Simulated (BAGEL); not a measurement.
**ROHF/6-31G(d) (density fitting with qzvpp-jkfit, spherical functions) run of C2H2F2N (SMILES C=N[C](F)F)**

Aim: the vertical doublet–quartet gap of C2H2F2N at ROHF/6-31G* (density fitting with qzvpp-jkfit, spherical functions), from 2 runs. 

The results are computed with BAGEL 1.2.2.

## (1) Starting point

The species is C2H2F2N (7 atoms), meant as a doublet with charge 0. As SMILES, `C=N[C](F)F`. Geometry: relaxed at GFN2-xTB. This is one conformer, not always the lowest.

Bond lengths: C1–N2 1.309 Å, N2–C3 1.265 Å, C3–F4 1.316 Å, C3–F5 1.342 Å, C1–H6 1.074 Å, C1–H7 1.082 Å. Angles: C1–N2–C3 128.5°, N2–C3–F4 122.1°, N2–C3–F5 128.2°, F4–C3–F5 109.6°, N2–C1–H6 116.6°, N2–C1–H7 123.5°, H6–C1–H7 119.9°.

## (2) A single-point energy at ROHF/6-31G(d) (density fitting with qzvpp-jkfit, spherical functions)

Contents of input.json:

```json
{ "bagel" : [

{
  "title" : "molecule",
  "basis" : "6-31gs.json",
  "df_basis" : "qzvpp-jkfit",
  "angstrom" : true,
  "geometry" : [
    { "atom" : "C", "xyz" : [       0.197830,       0.742970,       0.949940 ] },
    { "atom" : "N", "xyz" : [      -0.528610,      -0.135140,       0.305710 ] },
    { "atom" : "C", "xyz" : [      -0.277460,      -0.710900,      -0.792830 ] },
    { "atom" : "F", "xyz" : [      -1.029680,      -1.684470,      -1.260700 ] },
    { "atom" : "F", "xyz" : [       0.680660,      -0.414240,      -1.684400 ] },
    { "atom" : "H", "xyz" : [      -0.273310,       1.245090,       1.773950 ] },
    { "atom" : "H", "xyz" : [       1.230560,       0.956700,       0.708330 ] }
  ]
},

{
  "title" : "rohf",
  "nopen" : 1
},

{
  "title" : "print",
  "file" : "orbitals.molden",
  "orbitals" : true
}

]}
```

The basis set 6-31G* is read from a file made from the Basis Set Exchange's data (not shown).

Launch:

```console
$ BAGEL_NUM_THREADS=1 BAGEL input.json > input.out
```

What it wrote:

```text
* using 1 threads per process

  ===============================================================
  ===============================================================

  *** Geometry ***

  { "atom" : "C", "xyz" : [      0.373845,      1.404010,      1.795126 ] },
  { "atom" : "N", "xyz" : [     -0.998928,     -0.255378,      0.577708 ] },
  { "atom" : "C", "xyz" : [     -0.524323,     -1.343406,     -1.498232 ] },
  { "atom" : "F", "xyz" : [     -1.945813,     -3.183187,     -2.382378 ] },
  { "atom" : "F", "xyz" : [      1.286261,     -0.782800,     -3.183055 ] },
  { "atom" : "H", "xyz" : [     -0.516481,      2.352879,      3.352280 ] },
  { "atom" : "H", "xyz" : [      2.325421,      1.807901,      1.338550 ] },

  Number of auxiliary basis functions:      417

  Since a DF basis is specified, we compute 2- and 3-index integrals:
    o Being stored without compression. Storage requirement is 0.018 GB

  Number of basis functions:       74
  Number of electrons      :       39

    * METHOD: MOLECULE                             0.17

  *** Open-shell HF ***

  === Nuclear Repulsion ===
   169.5238195079

      * DIIS with orbital gradients will be used.

  === ROHF iteration (6-31gs.json) ===
      0       -329.91437594          0.04968750           0.08
      1       -330.05696896          0.03388228           0.08
      2       -330.10560653          0.02196042           0.08
      3       -330.14147092          0.00149534           0.08
      4       -330.14189295          0.00070294           0.08
      5       -330.14209092          0.00034206           0.08
      6       -330.14215865          0.00018486           0.08
      7       -330.14223229          0.00012012           0.08
      8       -330.14225422          0.00006655           0.08
      9       -330.14226569          0.00004031           0.08
     10       -330.14228145          0.00000998           0.08
     11       -330.14229305          0.00000360           0.08
     12       -330.14229824          0.00000152           0.08
     13       -330.14229729          0.00000070           0.08
     14       -330.14229754          0.00000027           0.08
     15       -330.14229750          0.00000018           0.08
     16       -330.14229749          0.00000010           0.08
     17       -330.14229750          0.00000006           0.08
     18       -330.14229751          0.00000002           0.08
     19       -330.14229752          0.00000001           0.08
    * SCF iteration converged.

    * S^2 (ROHF) is 0.7500

    * Permanent dipole moment:
           (   -0.425726,    -0.344263,    -0.144153) a.u.

    * METHOD: ROHF                                 1.68

    * METHOD: PRINT                                0.01

  ===============================================================
```

It took 2 s on 1 thread of Arm Neoverse V1, shared host.

## (3) The quartet, same level

Contents of calc.json:

```json
{ "bagel": [

{
  "title": "molecule",
  "basis": "6-31gs.json",
  "df_basis": "qzvpp-jkfit",
  "angstrom": true,
  "geometry": [
    { "atom": "C", "xyz": [       0.197830,       0.742970,       0.949940 ] },
    { "atom": "N", "xyz": [      -0.528610,      -0.135140,       0.305710 ] },
    { "atom": "C", "xyz": [      -0.277460,      -0.710900,      -0.792830 ] },
    { "atom": "F", "xyz": [      -1.029680,      -1.684470,      -1.260700 ] },
    { "atom": "F", "xyz": [       0.680660,      -0.414240,      -1.684400 ] },
    { "atom": "H", "xyz": [      -0.273310,       1.245090,       1.773950 ] },
    { "atom": "H", "xyz": [       1.230560,       0.956700,       0.708330 ] }
  ]
},

{ "title": "rohf", "nopen": 3 },

{ "title": "print", "file": "orbitals.molden", "orbitals": true }

]}
```

The basis set 6-31G* is read from a file made from the Basis Set Exchange's data (not shown).

Launch:

```console
$ BAGEL_NUM_THREADS=1 BAGEL calc.json > calc.out
```

What it wrote:

```text
* using 1 threads per process

  ===============================================================
  ===============================================================

  *** Geometry ***

  { "atom" : "C", "xyz" : [      0.373845,      1.404010,      1.795126 ] },
  { "atom" : "N", "xyz" : [     -0.998928,     -0.255378,      0.577708 ] },
  { "atom" : "C", "xyz" : [     -0.524323,     -1.343406,     -1.498232 ] },
  { "atom" : "F", "xyz" : [     -1.945813,     -3.183187,     -2.382378 ] },
  { "atom" : "F", "xyz" : [      1.286261,     -0.782800,     -3.183055 ] },
  { "atom" : "H", "xyz" : [     -0.516481,      2.352879,      3.352280 ] },
  { "atom" : "H", "xyz" : [      2.325421,      1.807901,      1.338550 ] },

  Number of auxiliary basis functions:      417

  Since a DF basis is specified, we compute 2- and 3-index integrals:
    o Being stored without compression. Storage requirement is 0.018 GB

  Number of basis functions:       74
  Number of electrons      :       39

    * METHOD: MOLECULE                             0.17

  *** Open-shell HF ***

  === Nuclear Repulsion ===
   169.5238195079

      * DIIS with orbital gradients will be used.

  === ROHF iteration (6-31gs.json) ===
      0       -329.70224633          0.04129033           0.08
      1       -329.86928611          0.02474931           0.08
      2       -329.92183523          0.01365307           0.08
      3       -329.94362098          0.00325619           0.08
      4       -329.94900078          0.00111241           0.08
      5       -329.95010786          0.00052634           0.08
      6       -329.95037721          0.00026755           0.08
      7       -329.95041893          0.00016230           0.08
      8       -329.95045682          0.00007561           0.08
      9       -329.95046783          0.00003424           0.08
     10       -329.95046402          0.00001556           0.08
     11       -329.95046275          0.00000887           0.08
     12       -329.95046153          0.00000696           0.08
     13       -329.95046133          0.00000625           0.08
     14       -329.95046119          0.00000560           0.08
     15       -329.95046101          0.00000451           0.08
     16       -329.95046110          0.00000335           0.08
     17       -329.95046150          0.00000225           0.08
     18       -329.95046154          0.00000139           0.08
     19       -329.95046169          0.00000074           0.08
     20       -329.95046175          0.00000039           0.08
     21       -329.95046176          0.00000024           0.08
     22       -329.95046176          0.00000019           0.08
     23       -329.95046175          0.00000014           0.08
     24       -329.95046176          0.00000010           0.08
     25       -329.95046176          0.00000008           0.08
     26       -329.95046176          0.00000006           0.08
     27       -329.95046177          0.00000005           0.08
     28       -329.95046177          0.00000003           0.08
     29       -329.95046177          0.00000002           0.08
     30       -329.95046177          0.00000001           0.08
     31       -329.95046177          0.00000001           0.08
    * SCF iteration converged.

    * S^2 (ROHF) is 3.7500

    * Permanent dipole moment:
           (   -0.009832,    -0.601502,    -0.694406) a.u.

    * METHOD: ROHF                                 2.60

    * METHOD: PRINT                                0.01

  ===============================================================
```

Wall time 2.9 s (1 thread of Arm Neoverse V1, shared host).

## (4) Outcome

Level: ROHF/6-31G* (density fitting with qzvpp-jkfit, spherical functions).

| quantity | value |
| --- | --- |
| doublet: total energy | -330.14230 Eh |
| doublet: dipole moment | 1.44 D |
| doublet: ⟨S²⟩ | 0.750 |
| quartet: total energy | -329.95046 Eh |
| quartet: dipole moment | 2.34 D |
| quartet: ⟨S²⟩ | 3.750 |
| vertical energy of the quartet above the doublet | 5.220 eV |

At this shape the quartet lies 5.22 eV (504 kJ/mol) above the doublet.
